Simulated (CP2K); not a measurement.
**C3H5F (allyl fluoride): PBE/def2-SVP**

What is the vertical ionisation energy of C3H5F (allyl fluoride) at PBE/def2-SVP? 

Program for the calculation: CP2K 2026.2.

1 further run of the same task is left out (set aside as unsound or not needed).

### 1 The structure to begin with

C3H5F: 9 atoms, total charge 0, spin state singlet. As SMILES, `C=CCF`. The shape is that of a PBE0-D4/def2-TZVP optimisation. This is one conformer, not always the lowest.

Bond lengths: C1–C2 1.324 Å, C2–C3 1.486 Å, C3–F4 1.387 Å, C1–H5 1.084 Å, C1–H6 1.086 Å, C2–H7 1.087 Å, C3–H8 1.096 Å, C3–H9 1.094 Å. Some angles: C1–C2–C3 123.6°, C2–C3–F4 110.3°, C1–C2–H7 120.6°, C3–C2–H7 115.9°, C2–C1–H5 121.7°, C2–C1–H6 121.3°, C2–C3–H8 111.1°, C2–C3–H9 111.2°, F4–C3–H8 106.9°, F4–C3–H9 108.2°.

### 2 A single-point energy at PBE/def2-SVP

File run.inp:

```
&GLOBAL
 PROJECT run
 RUN_TYPE ENERGY
 PRINT_LEVEL MEDIUM
&END GLOBAL
&FORCE_EVAL
 METHOD QS
 &DFT
  BASIS_SET_FILE_NAME ./def2_svp.basis
  POTENTIAL_FILE_NAME POTENTIAL
  CHARGE 0
  MULTIPLICITY 1
  &QS
   METHOD GAPW
   EPS_DEFAULT 1.0E-10
  &END QS
  &MGRID
   CUTOFF 280
   REL_CUTOFF 50
   NGRIDS 4
  &END MGRID
  ! cluster boundary conditions
  &POISSON
   PERIODIC NONE
   POISSON_SOLVER MULTIPOLE
  &END POISSON
  ! SCF settings
  &SCF
   SCF_GUESS ATOMIC
   EPS_SCF 1.0E-06
   MAX_SCF 30
   &OT ON
    MINIMIZER DIIS
    PRECONDITIONER FULL_ALL
   &END OT
   &OUTER_SCF
    EPS_SCF 1.0E-06
    MAX_SCF 5
   &END OUTER_SCF
  &END SCF
  &XC
   &XC_FUNCTIONAL
    &GGA_X_PBE
    &END GGA_X_PBE
    &GGA_C_PBE
    &END GGA_C_PBE
   &END XC_FUNCTIONAL
  &END XC
  ! extra output
  &PRINT
   &MOMENTS
    PERIODIC F
    REFERENCE COM
    MAX_MOMENT 1
   &END MOMENTS
   &MO_CUBES
    NLUMO 1
    NHOMO -1
    WRITE_CUBE F
   &END MO_CUBES
   &LOWDIN ON
   &END LOWDIN
   &HIRSHFELD OFF
   &END HIRSHFELD
  &END PRINT
 &END DFT
 &SUBSYS
  ! box in angstrom
  &CELL
   ABC [angstrom] 9.8 11 9.8
   PERIODIC NONE
  &END CELL
  &COORD
   C      4.437950     6.717000     4.221750
   C      5.368450     5.809900     4.476350
   C      5.216450     4.741700     5.498250
   F      5.446450     3.496300     4.932050
   H      4.593450     7.503700     3.493050
   H      3.484250     6.708500     4.740650
   H      6.315750     5.825200     3.943250
   H      5.945750     4.863700     6.306950
   H      4.209150     4.742200     5.924450
  &END COORD
  &KIND C
   BASIS_SET def2-SVP
   POTENTIAL ALL
   LEBEDEV_GRID 194
   RADIAL_GRID 100
  &END KIND
  &KIND F
   BASIS_SET def2-SVP
   POTENTIAL ALL
   LEBEDEV_GRID 194
   RADIAL_GRID 100
  &END KIND
  &KIND H
   BASIS_SET def2-SVP
   POTENTIAL ALL
   LEBEDEV_GRID 194
   RADIAL_GRID 100
  &END KIND
 &END SUBSYS
&END FORCE_EVAL
```

Run with:

```console
$ OMP_NUM_THREADS=1 cp2k.psmp -i run.inp > run.out 2>&1
```

Log:

```text
CP2K| version string:                                       CP2K version 2026.2
[...]
 GLOBAL| Method name                                                        CP2K
[...]
 GLOBAL| Run type                                                         ENERGY
[...]
 DFT| Spin restricted Kohn-Sham (RKS) calculation                            RKS
 DFT| Multiplicity                                                             1
[...]
 DFT| Charge                                                                   0
[...]
 FUNCTIONAL| GGA_X_PBE:
[...]
 FUNCTIONAL| GGA_C_PBE:
[...]
 QS| Method:                                                                GAPW
[...]
 QS| Density cutoff [a.u.]:                                                140.0
[...]
 QS| Relative density cutoff [a.u.]:                                        25.0
[...]
                             - Atoms:                                          9
[...]
                             - Spherical basis functions:                     81
[...]
 Number of electrons:                                                         32
[...]
     1 OT DIIS     0.15E+00    0.9     0.25588222      -207.9564285908 -2.08E+02
[...]
     4 OT DIIS     0.15E+00    0.9     0.00000020      -216.7090689288 -3.36E-10
  *** SCF run converged in     4 steps ***
[...]
  Overlap energy of the core charge distribution:               0.00001032630111
  Self energy of the core charge distribution:               -198.95399933629875
  Core Hamiltonian energy:                                    -23.96997818813949
  Hartree energy:                                              58.07775094153607
  Exchange-correlation energy:                                -11.22889081039441
[...]
                     Mulliken Population Analysis
 #  Atom  Element  Kind  Atomic population                           Net charge
       1     C        1          6.031336                             -0.031336
       2     C        1          6.124237                             -0.124237
       3     C        1          5.703808                              0.296192
       4     F        2          9.252188                             -0.252188
       5     H        3          0.964474                              0.035526
       6     H        3          0.972962                              0.027038
       7     H        3          0.978737                              0.021263
       8     H        3          0.978165                              0.021835
       9     H        3          0.994093                              0.005907
 # Total charge                             32.000000                  0.000000
[...]
  Dipole moment [Debye]
    X= -0.1989745E+00 Y=  0.1504172E+01 Z=  0.5680824E+00  Total=      1.6201368
[...]
 HOMO - LUMO gap [eV] :    5.660008
 ENERGY| Total FORCE_EVAL ( QS ) energy [hartree]           -216.709068928827122
[...]
```

It took 34 s on 1 thread of Arm Neoverse V1, shared host; peak memory 0.58 GiB.

### 3 The doublet cation

File molecule.xyz:

```xyz
9

C     -0.578000     1.122500    -0.608000
C      0.352500     0.215400    -0.353400
C      0.200500    -0.852800     0.668500
F      0.430500    -2.098200     0.102300
H     -0.422500     1.909200    -1.336700
H     -1.531700     1.114000    -0.089100
H      1.299800     0.230700    -0.886500
H      0.929800    -0.730800     1.477200
H     -0.806800    -0.852300     1.094700
```

File molecule.inp:

```
&GLOBAL
 PROJECT_NAME molecule
 RUN_TYPE ENERGY
 PRINT_LEVEL MEDIUM
&END

&FORCE_EVAL
 METHOD Quickstep
 &DFT
  BASIS_SET_FILE_NAME ./def2_svp.basis
  POTENTIAL_FILE_NAME POTENTIAL
  CHARGE 1
  MULTIPLICITY 2
  SPIN_POLARIZED T
  &QS
   METHOD GAPW
   EPS_DEFAULT 1.0E-10
  &END
  &MGRID
   CUTOFF 280
   REL_CUTOFF 50
   NGRIDS 4
  &END
  &POISSON
   PERIODIC NONE
   POISSON_SOLVER MULTIPOLE
  &END
  &SCF
   SCF_GUESS ATOMIC
   EPS_SCF 1.0E-06
   MAX_SCF 30
   &OT
    MINIMIZER DIIS
    PRECONDITIONER FULL_ALL
   &END
   &OUTER_SCF
    EPS_SCF 1.0E-06
    MAX_SCF 5
   &END
  &END
  &XC
   &XC_FUNCTIONAL
    &GGA_X_PBE
    &END
    &GGA_C_PBE
    &END
   &END
  &END
  &PRINT
   &MOMENTS
    PERIODIC F
    REFERENCE COM
    MAX_MOMENT 1
   &END
   &MO_CUBES
    NLUMO 5
    NHOMO -1
    WRITE_CUBE F
   &END
   &LOWDIN ON
   &END
   &HIRSHFELD OFF
   &END
  &END
 &END
 &SUBSYS
  &CELL
   ABC 9.8 11 9.8
   PERIODIC NONE
  &END
  &TOPOLOGY
   COORD_FILE_NAME molecule.xyz
   COORD_FILE_FORMAT XYZ
   &CENTER_COORDINATES
   &END
  &END
  &KIND C
   BASIS_SET def2-SVP
   POTENTIAL ALL
   LEBEDEV_GRID 194
   RADIAL_GRID 100
  &END
  &KIND F
   BASIS_SET def2-SVP
   POTENTIAL ALL
   LEBEDEV_GRID 194
   RADIAL_GRID 100
  &END
  &KIND H
   BASIS_SET def2-SVP
   POTENTIAL ALL
   LEBEDEV_GRID 194
   RADIAL_GRID 100
  &END
 &END
&END
```

Run with:

```console
$ OMP_NUM_THREADS=1 cp2k.psmp molecule.inp > molecule.out
```

Log, shortened:

```text
CP2K| version string:                                       CP2K version 2026.2
[...]
 GLOBAL| Method name                                                        CP2K
[...]
 GLOBAL| Run type                                                         ENERGY
[...]
 DFT| Spin unrestricted (spin-polarized) Kohn-Sham calculation               UKS
 DFT| Multiplicity                                                             2
[...]
 DFT| Charge                                                                   1
[...]
 FUNCTIONAL| GGA_X_PBE:
[...]
 FUNCTIONAL| GGA_C_PBE:
[...]
 QS| Method:                                                                GAPW
[...]
 QS| Density cutoff [a.u.]:                                                140.0
[...]
 QS| Relative density cutoff [a.u.]:                                        25.0
[...]
                             - Atoms:                                          9
[...]
                             - Spherical basis functions:                     81
[...]
 Number of electrons:                                                         16
[...]
     1 OT DIIS     0.15E+00    1.7     0.20181065      -202.3638855911 -2.02E+02
[...]
    14 OT DIIS     0.15E+00    1.7     0.00000097      -216.3338875583 -2.64E-09
  *** SCF run converged in    14 steps ***
[...]
  Overlap energy of the core charge distribution:               0.00001032630111
  Self energy of the core charge distribution:               -198.95399933629875
  Core Hamiltonian energy:                                    -24.32816606439550
  Hartree energy:                                              58.49547245690560
  Exchange-correlation energy:                                -10.89399237518599
[...]
                     Mulliken Population Analysis
 #  Atom  Element  Kind  Atomic population (alpha,beta) Net charge  Spin moment
       1     C        1         3.147701     2.709247     0.143051     0.438454
       2     C        1         3.169248     2.862933    -0.032182     0.306315
       3     C        1         2.866504     2.859591     0.273905     0.006914
       4     F        2         4.631653     4.473332    -0.104985     0.158321
       5     H        3         0.413686     0.433122     0.153192    -0.019437
[...]
  Dipole moment [Debye]
    X= -0.8859231E+00 Y=  0.4414856E+01 Z=  0.2546408E+00  Total=      4.5100618
[...]
 HOMO - LUMO gap [eV] :    0.708364
 ENERGY| Total FORCE_EVAL ( QS ) energy [hartree]           -216.333887558331753
[...]
```

It took 80 s on 1 thread of Arm Neoverse V1, shared host; peak memory 0.72 GiB.

### 4 What came out

Level: PBE/def2-SVP.

| quantity | value |
| --- | --- |
| singlet C3H5F: total energy | -216.70907 Eh |
| singlet C3H5F: dipole moment | 1.62 D |
| singlet C3H5F: HOMO energy | -6.72 eV |
| singlet C3H5F: LUMO energy | -1.06 eV |
| singlet C3H5F: HOMO–LUMO gap | 5.66 eV |
| doublet cation: total energy | -216.33389 Eh |
| doublet cation: HOMO energy (highest over α and β) | -14.37 eV |
| doublet cation: LUMO energy (lowest over α and β) | -13.66 eV |
| doublet cation: ⟨S²⟩ | 0.752 |
| vertical ionisation energy (to the doublet cation) | 10.209 eV |

**Reading.** The vertical ionisation energy comes to 10.21 eV (985 kJ/mol). The negative HOMO energy of the first species, 6.72 eV, lies 3.49 eV below that difference.
